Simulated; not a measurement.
The input, for the program:

```yaml
crystal:
  periodic: [false, false, false]
  atoms:
    - {symbol: B, position_ang: [0.000000, 0.000000, 0.836093]}
    - {symbol: Be, position_ang: [0.000000, 0.000000, -1.037068]}
    - {symbol: H, position_ang: [0.000000, 1.003181, 1.497949]}
    - {symbol: H, position_ang: [0.000000, -1.003180, 1.497949]}
    - {symbol: H, position_ang: [0.000000, 0.000000, -2.691068]}
basis:
  gaussian: {orbitals: 6-31G, fitting: {mean_field: def2-universal-jkfit}}
correlation: {method: fic_mrcisd_q, electrons: all, active_space: {window: {electrons: 8, orbitals: 5}}}
```

```sh
$ dft run in.yaml --threads 1 --pin off --events-out ev --progress --plain --max-ram 2393MiB
```

The program prints:

```
180 factors; integrals over basis functions are off by at most 1.1e-1 eV
mean field evaluation 1: about -1113.8704 eV, gradient 1.1e1 eV
mean field evaluation 2: about -1114.6262 eV, gradient 3.3e0 eV
mean field evaluation 4: about -1114.7025 eV, gradient 1.0e-1 eV
mean field -1114.70253690 eV, -40.9645626586 hartree, gradient 6.0e-7 eV, S^2 0.000000; 0 other end points of the search recorded, 0 dependent functions left out
reference -1114.70253690 eV, -40.9645626586 hartree; 6, 6 occupied and 18, 18 virtual orbitals, 180 factors
state -1115.19900119 eV, -40.9828073847 hartree
contracted CI cycle   1: correlation 0.00000000 eV, 0.0000000000 hartree, residual 1.10e1 eV
contracted CI cycle   2: correlation -2.11660011 eV, -0.0777836195 hartree, residual 2.56e0 eV
contracted CI cycle   3: correlation -2.20155330 eV, -0.0809055915 hartree, residual 9.02e-1 eV
contracted CI cycle   4: correlation -2.21077188 eV, -0.0812443682 hartree, residual 2.43e-1 eV
contracted CI cycle   5: correlation -2.21182069 eV, -0.0812829113 hartree, residual 1.11e-1 eV
contracted CI cycle   6: correlation -2.21205505 eV, -0.0812915235 hartree, residual 5.31e-2 eV
contracted CI cycle   7: correlation -2.21210253 eV, -0.0812932686 hartree, residual 2.19e-2 eV
contracted CI cycle   8: correlation -2.21211052 eV, -0.0812935623 hartree, residual 7.93e-3 eV
contracted CI cycle   9: correlation -2.21211170 eV, -0.0812936057 hartree, residual 3.42e-3 eV
contracted CI cycle  10: correlation -2.21211188 eV, -0.0812936122 hartree, residual 1.12e-3 eV
state -1115.19900119 eV, -40.9828073847 hartree; corrected -1117.53107643 eV, -41.0685095689 hartree
state -1114.96673269 eV, -40.9742716749 hartree
contracted CI cycle   1: correlation 0.00000000 eV, 0.0000000000 hartree, residual 1.12e1 eV
contracted CI cycle   2: correlation -2.22642036 eV, -0.0818194391 hartree, residual 3.07e0 eV
contracted CI cycle   3: correlation -2.38780259 eV, -0.0877501267 hartree, residual 9.37e-1 eV
contracted CI cycle   4: correlation -2.40589323 eV, -0.0884149455 hartree, residual 3.04e-1 eV
contracted CI cycle   5: correlation -2.40766955 eV, -0.0884802238 hartree, residual 1.02e-1 eV
contracted CI cycle   6: correlation -2.40790365 eV, -0.0884888269 hartree, residual 4.29e-2 eV
contracted CI cycle   7: correlation -2.40794156 eV, -0.0884902201 hartree, residual 1.79e-2 eV
contracted CI cycle   8: correlation -2.40794820 eV, -0.0884904642 hartree, residual 6.60e-3 eV
contracted CI cycle   9: correlation -2.40794906 eV, -0.0884904958 hartree, residual 2.11e-3 eV
contracted CI cycle  10: correlation -2.40794914 eV, -0.0884904989 hartree, residual 7.70e-4 eV
state -1114.96673269 eV, -40.9742716749 hartree; corrected -1117.52552543 eV, -41.0683055736 hartree
state -1115.19900119 eV, -40.9828073847 hartree; corrected -1117.53107643 eV, -41.0685095689 hartree
Total energy: -1117.53107643 eV, -41.0685095689 hartree
```

Ran on 1 thread of AMD EPYC 9B14, shared host: 0.51 s wall, 0.1 GiB peak host memory.
